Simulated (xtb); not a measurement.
xtb input (GFN2-xTB):

```bash
xtb mol.xyz --gfn 2 --sp --chrg 1 --uhf 1
```
mol.xyz:
```
7

C     -0.00105023    -0.00044593     0.21807837
C     -0.00682676    -0.00289863     1.41756777
C      0.00595226     0.00252732    -1.23597935
H     -0.01194066    -0.00506999     2.47946412
H      0.01516829     1.02317495    -1.62370089
H      0.88736845    -0.51296496    -1.62264162
H     -0.87904773    -0.50023658    -1.63112234
```

End of the output:

```
         :::::::::::::::::::::::::::::::::::::::::::::::::::::
         ::                     SUMMARY                     ::
         :::::::::::::::::::::::::::::::::::::::::::::::::::::
         :: total energy              -7.835893564674 Eh    ::
         :: gradient norm              0.121586381938 Eh/a0 ::
         :: HOMO-LUMO gap              6.831714188104 eV    ::
         ::.................................................::
         :: SCC energy                -8.040575038063 Eh    ::
         :: -> isotropic ES            0.118990970508 Eh    ::
         :: -> anisotropic ES         -0.025676373237 Eh    ::
         :: -> anisotropic XC          0.015260498022 Eh    ::
         :: -> dispersion             -0.001595387420 Eh    ::
         :: repulsion energy           0.204681473388 Eh    ::
         :: add. restraining           0.000000000000 Eh    ::
         :: total charge               1.000000000000 e     ::
         :::::::::::::::::::::::::::::::::::::::::::::::::::::

           -------------------------------------------------
          |                Property Printout                |
           -------------------------------------------------

    * Orbital Energies and Occupations

         #    Occupation            Energy/Eh            Energy/eV
      -------------------------------------------------------------
         1        2.0000           -0.9010064             -24.5176
         2        2.0000           -0.8705818             -23.6897
         3        2.0000           -0.7881262             -21.4460
         4        2.0000           -0.7556123             -20.5613
         5        2.0000           -0.7556123             -20.5613
         6        2.0000           -0.7405323             -20.1509
         7        1.5000           -0.6896512             -18.7664
         8        1.5000           -0.6896512             -18.7664 (HOMO)
         9                         -0.4385903             -11.9346 (LUMO)
        10                         -0.4385903             -11.9346
        11                         -0.2032687              -5.5312
        12                         -0.0596488              -1.6231
        13                         -0.0155777              -0.4239
        14                         -0.0155777              -0.4239
        15                          0.0543046               1.4777
Note: The following floating-point exceptions are signalling: IEEE_UNDERFLOW_FLAG IEEE_DENORMAL
normal termination of xtb
        16                          1.1238662              30.5820
      -------------------------------------------------------------
                  HL-Gap            0.2510609 Eh            6.8317 eV
             Fermi-level           -0.6268859 Eh          -17.0584 eV

     #   Z          covCN         q      C6AA      α(0)
     1   6 C        1.960     0.130    27.886     8.528
     2   6 C        1.908     0.064    29.477     8.768
     3   6 C        3.752    -0.100    22.470     6.760
     4   1 H        0.927     0.227     0.973     1.542
     5   1 H        0.924     0.226     0.975     1.544
     6   1 H        0.924     0.226     0.975     1.544
     7   1 H        0.924     0.226     0.975     1.544

 Mol. C6AA /au·bohr⁶  :        375.440640
 Mol. C8AA /au·bohr⁸  :       9351.413145
 Mol. α(0) /au        :         30.230779

Wiberg/Mayer (AO) data.
largest (>0.10) Wiberg bond orders for each atom

 ---------------------------------------------------------------------------
     #   Z sym  total        # sym  WBO       # sym  WBO       # sym  WBO
 ---------------------------------------------------------------------------
     1   6 C    3.730 --     2 C    2.387     3 C    1.240
     2   6 C    3.416 --     1 C    2.387     4 H    0.926
     3   6 C    3.762 --     1 C    1.240     6 H    0.819     7 H    0.819
                             5 H    0.819
     4   1 H    0.949 --     2 C    0.926
     5   1 H    0.881 --     3 C    0.819
     6   1 H    0.881 --     3 C    0.819
     7   1 H    0.881 --     3 C    0.819
 ---------------------------------------------------------------------------

Topologies differ in total number of bonds
Writing topology from bond orders to xtbtopo.mol

molecular dipole:
                 x           y           z       tot (Debye)
 q only:        0.003       0.001      -0.563
   full:        0.003       0.001      -0.532       1.353
molecular quadrupole (traceless):
                xx          xy          yy          xz          yz          zz
 q only:       -5.031       0.000      -5.031      -0.073      -0.031      10.062
  q+dip:       -6.451       0.000      -6.451      -0.093      -0.040      12.902
   full:       -5.199       0.000      -5.199      -0.075      -0.032      10.398

           -------------------------------------------------
          | TOTAL ENERGY               -7.835893564674 Eh   |
          | GRADIENT NORM               0.121586381938 Eh/α |
          | HOMO-LUMO GAP               6.831714188104 eV   |
           -------------------------------------------------

------------------------------------------------------------------------
------------------------------------------------------------------------
 total:
 SCF:
```
